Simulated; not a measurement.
# Scan of CH$_{3}$⁺, triplet

Starting geometry (PBE0/def2-TZVP stationary point for this spin, not checked as a minimum):

| atom | x (Å) | y (Å) | z (Å) |
| --- | --- | --- | --- |
| C | 0.0000 | 0.0000 | 0.0548 |
| H | 0.0000 | 0.6835 | -0.8953 |
| H | 0.0000 | 0.0000 | 1.1377 |
| H | 0.0000 | -0.6835 | -0.8953 |

From there all distances are scaled together; atoms are numbered as listed. Energies are in kcal/mol, counted from the starting geometry at the same level.

Basis cc-pVDZ. Correlated methods freeze the noble-gas cores. Active spaces: valence = (6e, 7o) chosen from the atoms' valence shells.

Runs in a small pair space aren't shown, since their orbitals change along the scan. The reference follows the lowest state, whose symmetry changes along the scan.

Full CI is exact within this basis and frozen core; it isn't the basis-set limit.

| scale of all distances | CASSCF (valence space) |
| --- | --- |
| 0.893 | 22.6 |
| 1.000 | 0.0 |
| 1.107 | 7.7 |
| 1.287 | 49.2 |
| 1.500 | 106.2 |
| 1.762 | 159.3 |
| 2.008 | 178.9 |
| 2.377 | 194.7 |

Question: Estimate the full CI curve in cc-pVDZ from this one, knowing how CASSCF (valence space) errs.

Answer: The computed full CI values, in kcal/mol from the starting point, and the error of CASSCF (valence space) against them:
```csv
scale of all distances,full CI,CASSCF (valence space) less full CI
0.893,21.9,0.7
1.000,0.0,0.0
1.107,9.4,-1.7
1.287,54.6,-5.4
1.500,116.1,-9.9
1.762,173.4,-14.1
2.008,198.9,-20.0
2.377,219.3,-24.6
```

CASSCF lacks dynamic correlation, of which the bound molecule has more, so its curve rises 24.6 kcal/mol too little out to 2.377.

These errors take the starting point as zero, where CASSCF (valence space) itself lies 47.6 kcal/mol above full CI in total energy. In total energy its miss is smallest, 23.0 kcal/mol, at 2.377 and largest, 48.4 kcal/mol, at 0.893. So where the relative error is largest, the method lies nearer the reference than at the start.

Timing: 160 timed runs behind this (inputs of 4 atoms) took 0.12 to 42 s of wall time each (median 1.1 s), on one thread of Arm Neoverse V1. Of these: PBE0/cc-pVDZ (8 runs), 0.48 to 3 s each; PBE/cc-pVDZ (8 runs), 0.39 to 4.2 s each. Launch command: `dft run in.yaml --threads 1 --pin off --events-out ev --progress --plain --max-ram 2393MiB`. The times give a sense of scale, and aren't a controlled comparison. The hosts were shared, and the program was a development build.
